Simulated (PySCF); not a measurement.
# BClH2 (SMILES BCl) at RPA/STO-3G

Aim: the vertical ionisation energy of BClH2 at RPA/STO-3G, from 2 runs. Input form: a Python script.

The results are computed with PySCF 2.14.0.

## 1. The structure to begin with

BClH2: 4 atoms, total charge 0, spin state singlet. As SMILES, `BCl`. Geometry: relaxed at PBE0-D4/def2-TZVP.

Bond lengths: B1–Cl2 1.733 Å, B1–H3 1.190 Å, B1–H4 1.190 Å. Angles: Cl2–B1–H3 118.1°, Cl2–B1–H4 118.1°, H3–B1–H4 123.7°.

## 2. A single-point energy at RPA/STO-3G

Input file run.py:

```python
# BCl
from pyscf import gto, scf
from pyscf.gw.rpa import RPA

mol = gto.M(
    atom='B -0.116700 0.021700 -0.075300; Cl 1.365000 -0.395300 0.721200; H -1.106200 -0.559500 0.240400; H -0.086600 0.872800 -0.906600',
    verbose=4,
    max_memory=1860,
    basis='sto-3g',
)

myscf = scf.RHF(mol)
myscf.conv_tol = 1e-10
myscf.kernel()
if not myscf.converged:
    myscf = myscf.newton().run(myscf.mo_coeff, myscf.mo_occ)

rpa = RPA(myscf, frozen=6)
rpa.kernel()
e_exx = myscf.e_tot
energy = e_exx + rpa.e_corr
print(f'total energy: {energy:.8f} hartree')
```

Started as:

```
OMP_NUM_THREADS=1 python run.py
```

Standard output:

```text
PySCF version 2.14.0

[INPUT] num. atoms = 4
[INPUT] num. electrons = 24
[INPUT] charge = 0
[INPUT] spin (= nelec alpha-beta = 2S) = 0
[INPUT] symmetry False subgroup None
[INPUT] Mole.unit = angstrom
[INPUT] Symbol           X                Y                Z      unit          X                Y                Z       unit  Magmom
[INPUT]  1 B     -0.116700000000   0.021700000000  -0.075300000000 AA   -0.220531038737   0.041007056903  -0.142296377180 Bohr   0.0
[INPUT]  2 Cl     1.365000000000  -0.395300000000   0.721200000000 AA    2.579476160031  -0.747008737041   1.362870481036 Bohr   0.0
[INPUT]  3 H     -1.106200000000  -0.559500000000   0.240400000000 AA   -2.090415038994  -1.057301766694   0.454290160345 Bohr   0.0
[INPUT]  4 H     -0.086600000000   0.872800000000  -0.906600000000 AA   -0.163650282387   1.649352961520  -1.713225704531 Bohr   0.0

nuclear repulsion = 37.7830159999581
number of shells = 10
number of NR pGTOs = 48
number of NR cGTOs = 16
basis = sto-3g
ecp = {}

******** <class 'pyscf.scf.hf.RHF'> ********
method = RHF
initial guess = minao
damping factor = 0
level_shift factor = 0
DIIS = <class 'pyscf.scf.diis.CDIIS'>
diis_start_cycle = 1
diis_space = 8
diis_damp = 0
SCF conv_tol = 1e-10
SCF conv_tol_grad = None
SCF max_cycles = 50
direct_scf = True
direct_scf_tol = 1e-13
Set gradient conv threshold to 1e-05
Initial guess from minao.
init E= -479.778388555504
  HOMO = -0.320852109203523  LUMO = 0.133988943816404  gap/eV = 12.37686
cycle= 1 E= -480.087701192727  delta_E= -0.309  |g|= 0.282  |ddm|= 2.06
  HOMO = -0.36204723599717  LUMO = 0.148221370886359  gap/eV = 13.88512
cycle= 2 E= -480.126834214786  delta_E= -0.0391  |g|= 0.0605  |ddm|= 0.606
  HOMO = -0.388345150224257  LUMO = 0.209350641300012  gap/eV = 16.26413
cycle= 3 E= -480.128478731041  delta_E= -0.00164  |g|= 0.0155  |ddm|= 0.108
  HOMO = -0.389188656673074  LUMO = 0.206752005255525  gap/eV = 16.21637
cycle= 4 E= -480.128631318853  delta_E= -0.000153  |g|= 0.00171  |ddm|= 0.0409
  HOMO = -0.388751848299362  LUMO = 0.206777476736061  gap/eV = 16.20518
cycle= 5 E= -480.128634709786  delta_E= -3.39e-06  |g|= 0.000478  |ddm|= 0.00571
  HOMO = -0.388767930697607  LUMO = 0.20683742693973  gap/eV = 16.20725
cycle= 6 E= -480.128634947747  delta_E= -2.38e-07  |g|= 3.97e-05  |ddm|= 0.00189
  HOMO = -0.388768564972311  LUMO = 0.206829414954388  gap/eV = 16.20705
cycle= 7 E= -480.128634949013  delta_E= -1.27e-09  |g|= 3.55e-06  |ddm|= 0.000131
  HOMO = -0.388769313597022  LUMO = 0.206830030779171  gap/eV = 16.20708
cycle= 8 E= -480.128634949021  delta_E= -7.5e-12  |g|= 2.23e-07  |ddm|= 9.15e-06
  HOMO = -0.388769263949773  LUMO = 0.206830097461906  gap/eV = 16.20708
Extra cycle  E= -480.128634949021  delta_E= -5.68e-13  |g|= 5.3e-08  |ddm|= 4.6e-07
converged SCF energy = -480.128634949021

******** <class 'pyscf.gw.rpa.RPA'> ********
method = RPA
nocc = 6  nmo = 10
frozen orbitals = 6
mem_avail = 1735.85  mem_blk = 0.00  auxlen = 138

******** <class 'pyscf.df.df.DF'> ********
auxbasis = auxmol.basis = {'B': 'def2-svp-ri', 'Cl': 'def2-svp-ri', 'H': 'def2-svp-ri'}
Lowest orbital energy difference:  5.9560e-01
E(RPA) = -480.004630315953  E_corr = -0.0620923883447668  E_hf = -479.942537927608
total energy: -480.19072734 hartree
```

Wall time 0.74 s (1 thread of Arm Neoverse V1, shared host); peak memory 0.12 GiB.

## 3. The doublet cation at the same level

Input file calc.py:

```python
from pyscf import gto, scf
from pyscf.gw.urpa import URPA

system = gto.Mole()
system.atom = '''
B     -0.220531     0.041007    -0.142296
Cl     2.579476    -0.747009     1.362870
H     -2.090415    -1.057302     0.454290
H     -0.163650     1.649353    -1.713226
'''
system.max_memory = 1860
system.basis = 'sto-3g'
system.spin = 1
system.verbose = 4
system.unit = 'bohr'
system.charge = 1
system.build()

myscf = scf.UHF(system)
myscf.conv_tol = 1e-10
myscf.kernel()
if not myscf.converged:
    myscf = myscf.newton().run(myscf.mo_coeff, myscf.mo_occ)

rpa = URPA(myscf, frozen=6)
rpa.kernel()
e_exx = myscf.e_tot
e_tot = e_exx + rpa.e_corr
print('Final energy', e_tot)
```

Started as:

```
OMP_NUM_THREADS=1 python calc.py
```

Standard output:

```text
PySCF version 2.14.0

[INPUT] num. atoms = 4
[INPUT] num. electrons = 23
[INPUT] charge = 1
[INPUT] spin (= nelec alpha-beta = 2S) = 1
[INPUT] symmetry False subgroup None
[INPUT] Mole.unit = bohr
[INPUT] Symbol           X                Y                Z      unit          X                Y                Z       unit  Magmom
[INPUT]  1 B     -0.116699979501   0.021699969888  -0.075299800405 AA   -0.220531000000   0.041007000000  -0.142296000000 Bohr   0.0
[INPUT]  2 Cl     1.364999915315  -0.395300139152   0.721199745447 AA    2.579476000000  -0.747009000000   1.362870000000 Bohr   0.0
[INPUT]  3 H     -1.106199979365  -0.559500123460   0.240399915149 AA   -2.090415000000  -1.057302000000   0.454290000000 Bohr   0.0
[INPUT]  4 H     -0.086599850567   0.872800020363  -0.906600156356 AA   -0.163650000000   1.649353000000  -1.713226000000 Bohr   0.0

nuclear repulsion = 37.7830199326879
number of shells = 10
number of NR pGTOs = 48
number of NR cGTOs = 16
basis = sto-3g
ecp = {}

[... 69 lines left out ...]
converged SCF energy = -479.759284485004  <S^2> = 0.75371186  2S+1 = 2.0037084
[... 1 line left out ...]
******** <class 'pyscf.gw.urpa.URPA'> ********
nocc = (np.int64(6), np.int64(5)), nmo = (10, 10)
frozen orbitals 6
mem_avail = 1735.77  mem_blk = 0.00  auxlen = 138

******** <class 'pyscf.df.df.DF'> ********
auxbasis = auxmol.basis = {'B': 'def2-svp-ri', 'H': 'def2-svp-ri', 'Cl': 'def2-svp-ri'}
Lowest orbital energy difference: ( 6.8280e-01,  4.4797e-01)
E(URPA) = -479.640882639614  E_corr = -0.0630338344595185  E_hf = -479.577848805154
Final energy -479.8223183194635
```

It took 0.78 s on 1 thread of Arm Neoverse V1, shared host; peak memory 0.12 GiB.

## 4. Results

Level: RPA/STO-3G, 6 core orbitals frozen.

```
                                                                  quantity          value
                                               singlet BClH2: total energy  -480.19073 Eh
                       singlet BClH2: dipole moment (Hartree–Fock density)         1.50 D
                        singlet BClH2: HOMO energy (Hartree–Fock orbitals)      -10.58 eV
                        singlet BClH2: LUMO energy (Hartree–Fock orbitals)        5.63 eV
                      singlet BClH2: HOMO–LUMO gap (Hartree–Fock orbitals)       16.21 eV
                           singlet BClH2: RPA correlation energy (valence)      -62.1 mEh
                                              doublet cation: total energy  -479.82232 Eh
doublet cation: HOMO energy (Hartree–Fock orbitals) (highest over α and β)      -21.11 eV
 doublet cation: LUMO energy (Hartree–Fock orbitals) (lowest over α and β)       -9.46 eV
                          doublet cation: RPA correlation energy (valence)      -63.0 mEh
                                                      doublet cation: ⟨S²⟩          0.754
                        vertical ionisation energy (to the doublet cation)      10.025 eV
```

Removing an electron at fixed nuclei costs 10.02 eV (231 kcal/mol). Mulliken charges (singlet BClH2) of the mean-field density run from -0.22 on Cl2 to +0.29 on B1. Mulliken charges (doublet cation) of the mean-field density run from +0.10 on H3 to +0.45 on Cl2.
